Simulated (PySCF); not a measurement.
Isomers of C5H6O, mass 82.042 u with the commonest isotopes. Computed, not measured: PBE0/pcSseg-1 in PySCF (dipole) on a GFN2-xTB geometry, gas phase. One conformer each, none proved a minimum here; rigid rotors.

Question: Order these by radius of gyration √(Σ m r²/M), smallest first.
A. `[CH2:1]=[CH:2][CH2:3][CH:4]=[C:5]=[O:6]` with C1–C2–C3–C4 -117°, C2–C3–C4–C5 -109°
B. `[O:1]=[CH:2][C@H:3]1[C@H:4]2[CH2:5][C@@H:6]12` with O1–C2–C3–C4 144°
C. `[CH2:1]=[C:2]=[CH:3][C:4]([CH3:5])=[O:6]` with C2–C3–C4–C5 0°
D. `Cc1ccco1`
E. `[OH:1][CH2:2][CH:3]=[C:4]1[CH:5]=[CH:6]1` with H–O1–C2–C3 53°, O1–C2–C3–C4 -119°
F. `[CH:1]#[C:2][C@H:3]([CH3:4])[CH:5]=[O:6]` with C2–C3–C5–O6 -114°
G. `Cc1ccoc1`

Answer: D (1.546 Å), G (1.570 Å), B (1.701 Å), F (1.802 Å), C (1.845 Å), E (1.937 Å), A (2.083 Å).

Question: Order these by dipole moment, smallest first.
A. `[OH:1][CH2:2][CH:3]=[C:4]1[CH:5]=[CH:6]1` with H–O1–C2–C3 53°, O1–C2–C3–C4 -119°
B. `Cc1ccoc1`
C. `[CH2:1]=[C:2]=[CH:3][C:4]([CH3:5])=[O:6]` with C2–C3–C4–C5 0°
D. `[CH:1]#[C:2][C@H:3]([CH3:4])[CH:5]=[O:6]` with C2–C3–C5–O6 -114°
E. `Cc1ccco1`
F. `[CH2:1]=[CH:2][C:3](=[O:4])[CH:5]=[CH2:6]` with C1–C2–C3–O4 0°, C2–C3–C5–C6 180°
G. `[CH2:1]=[CH:2][CH2:3][CH:4]=[C:5]=[O:6]` with C1–C2–C3–C4 -117°, C2–C3–C4–C5 -109°

Answer: E (0.60 D), B (0.94 D), G (1.69 D), F (2.51 D), D (2.67 D), C (3.69 D), A (3.82 D).

Question: Order these by out-of-plane moment Σ m c² = (Ia + Ib − Ic)/2, smallest first.
A. `[OH:1][CH2:2][CH:3]=[C:4]1[CH:5]=[CH:6]1` with H–O1–C2–C3 53°, O1–C2–C3–C4 -119°
B. `o1cc(C)cc1`
C. `[O:1]=[CH:2][C@H:3]1[C@H:4]2[CH2:5][C@@H:6]12` with O1–C2–C3–C4 144°
D. `[CH2:1]=[C:2]=[CH:3][C:4]([CH3:5])=[O:6]` with C2–C3–C4–C5 0°
E. `[CH:1]#[C:2][C@H:3]([CH3:4])[CH:5]=[O:6]` with C2–C3–C5–O6 -114°
F. `[CH2:1]=[CH:2][CH2:3][CH:4]=[C:5]=[O:6]` with C1–C2–C3–C4 -117°, C2–C3–C4–C5 -109°
G. `[CH2:1]=[CH:2][C:3](=[O:4])[CH:5]=[CH2:6]` with C1–C2–C3–O4 0°, C2–C3–C5–C6 180°

Answer: G (0.00 u·Å²), B (1.56 u·Å²), D (3.25 u·Å²), E (10.13 u·Å²), F (12.25 u·Å²), A (12.59 u·Å²), C (17.58 u·Å²).

| SMILES | point group | Ia (u·Å²) | Ib (u·Å²) | Ic (u·Å²) | κ | μa (D) | μb (D) | μc (D) |
| --- | --- | --- | --- | --- | --- | --- | --- | --- |
| Cc1ccoc1 | Cs | 55.83 | 147.84 | 200.54 | -0.72 | 0.84 | 0.43 | 0.01 |
| C#C[C@H](C)C=O | C1 | 96.03 | 180.49 | 256.26 | -0.50 | 1.92 | 1.72 | 0.70 |
| C=C=CC(C)=O | Cs | 58.17 | 224.31 | 275.97 | -0.88 | 3.38 | 1.49 | 0.00 |
| C=CCC=C=O | C1 | 30.88 | 337.28 | 343.67 | -1.00 | 1.59 | 0.55 | 0.22 |
| OCC=C1C=C1 | C1 | 39.27 | 281.08 | 295.17 | -0.98 | 3.69 | 0.84 | 0.55 |
| O=C[C@H]1[C@H]2C[C@@H]12 | Cs | 46.10 | 208.89 | 219.83 | -0.97 | 3.69 | 0.15 | 0.00 |
| Cc1ccco1 | Cs | 56.83 | 140.93 | 194.63 | -0.69 | 0.33 | 0.50 | 0.00 |
| C=CC(=O)C=C | C2v | 48.78 | 218.58 | 267.36 | -0.90 | 0.00 | 2.51 | 0.00 |

Run times: 8 timed runs behind this (PBE0/pcSseg-1 NMR shielding; inputs of 12 atoms) took 10 to 24 s of wall time each (median 13 s), on one thread of Arm Neoverse N1 or Arm Neoverse V1 (where recorded). Some hosts were shared with other jobs.
